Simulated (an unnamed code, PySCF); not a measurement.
Molecule: NO$_{2}$, charge 0, multiplicity 2. It need not be the lowest isomer of its formula. SMILES: O=[N+][O-]
Geometry: optimised at B3LYP-D3(BJ)/def2-TZVP (unnamed code).

Property: atomisation energy (electronic, to ground-state atoms), in kcal/mol. Valence correlation only, unless marked. UHF or UKS for open shells. No spin-orbit coupling. No relativistic terms. The coupled-cluster limit lacks core correlation, which all-electron functionals hold. Basis-set limits of correlation are two-point, X^-3; Hartree-Fock from the larger set.

```
level                          program  atomisation energy (kcal/mol)
----------------------  --------------  -----------------------------
HF/STO-3G                      unnamed                          -26.9
HF/cc-pwCVTZ                   unnamed                           54.8
HF/cc-pVQZ                     unnamed                           55.5
SVWN5/def2-TZVPD               unnamed                          323.4
PBE-D3(BJ)/def2-TZVPD  unnamed + dftd3                          270.1
BP86-D3(BJ)/def2-TZVPD   PySCF + dftd3                          267.7
BP86-D4/def2-TZVPD       PySCF + dftd4                          267.6
```

The program attaches cautions to a run behind HF/STO-3G: large difference.

Predict the CCSD(T)/CBS(cc-pVTZ,cc-pVQZ) result (unnamed code).

225.2 kcal/mol, so BP86-D4/def2-TZVPD differs from it by 42.4 kcal/mol.
